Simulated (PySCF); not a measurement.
From one molecule to another.

First species: C3H7N.
Geometry (GFN2-xTB, Å), atoms numbered from 1 in this order:
```
atom  x, y, z in Å
C1    -1.363   -0.202   -0.193
C2    -0.065    0.565    0.046
C3     1.052   -0.357    0.436
N4     2.213   -0.420   -0.030
H5    -1.653   -0.749    0.701
H6    -2.166    0.484   -0.453
H7    -1.240   -0.912   -1.007
H8     0.213    1.130   -0.848
H9    -0.213    1.277    0.865
H10    0.816   -1.061    1.232
H11    2.412    0.248   -0.776
```

Second species: C3H7PS.
Z-matrix (Å and degrees, GFN2-xTB geometry), rows numbered from 1:
```
C 
C   1  1.5055
C   2  1.5440  1  117.55
P   3  1.8201  2   65.18  1  -115.19
S   4  1.9340  2  127.58  3   108.00
H   1  1.0885  2  110.59  3    45.69
H   1  1.0882  2  111.02  3   166.35
H   1  1.0898  2  109.80  3   -73.71
H   2  1.0874  1  114.47  3   138.55
H   3  1.0815  2  116.30  4   112.70
H   3  1.0833  2  116.73  4  -108.82
H   4  1.3910  2  105.08  3   -96.76
```

Levels: B3LYP/def2-SVPD for dipole moment, HOMO energy, LUMO energy, HOMO–LUMO gap, static isotropic polarisability and electronic spatial extent ⟨r²⟩ about the centre of nuclear charge; TDDFT B3LYP/def2-SVPD for lowest singlet excitation; TDA B3LYP/def2-SVPD for lowest triplet excitation (Tamm–Dancoff); GFN2-xTB for rotational constant A and rotational constant C. Geometries: GFN2-xTB. Each structure is a single optimised conformer of the isolated species, non-relativistic unless stated; the electronic structure was computed with PySCF and density fitting.

Dipoles, sizes and rotational constants follow the conformer. The torsions of the flexible species, by atom-mapped SMILES:
- `[H]/[N:4]=[CH:3]\[CH2:2][CH3:1]`: C1–C2–C3–N4 131°

(1) Which of the two has the higher HOMO energy, and by how much?

(2) Which has the higher dipole moment?

(3) Which of the two has the higher HOMO–LUMO gap, and by how much?

(4) Which of the two has the higher static isotropic polarisability, and by how much?

(5) Which has the higher S1 energy?

(6) Which has the higher rotational constant C?

(7) Which has the higher rotational constant A?

(8) Which has the higher ⟨r²⟩?

Answers

(1) The second: -6.18 eV against -7.08 eV, a difference of 0.90 eV.

(2) The second: 4.46 D against 2.54 D, a difference of 1.92 D.

(3) The first: 6.73 eV against 5.93 eV, a difference of 0.80 eV.

(4) The second: 84.7 au against 46.2 au, a difference of 38.5 au.

(5) The first: 5.16 eV against 4.82 eV, a difference of 0.34 eV.

(6) The first: 4.094 GHz against 1.604 GHz, a difference of 2.490 GHz.

(7) The first: 25.495 GHz against 8.744 GHz, a difference of 16.751 GHz.

(8) The second: 788 bohr² against 347 bohr², a difference of 441 bohr².

On the first: S1 lies 1.57 eV below the HOMO–LUMO gap; its leading configuration is HOMO→LUMO, weight 0.98. The vertical singlet–triplet gap S1 − T1 is 0.79 eV (TDDFT singlet less Tamm–Dancoff triplet; S1: HOMO→LUMO, weight 0.98; T1: HOMO→LUMO, weight 0.96).

On the second: A dipole of 4.46 D is allowed in C1, and pure rotational transitions are dipole-allowed. The dipole matches unit charges of opposite sign 0.93 Å apart (1 e·Å = 4.8032 D).

Of two timed runs behind this (TDDFT B3LYP/def2-SVPD; inputs of 11 to 12 atoms), the shorter took 8.4 s of wall time and the longer 21 s, on one thread of Arm Neoverse V1 (where recorded). Some hosts were shared with other jobs.
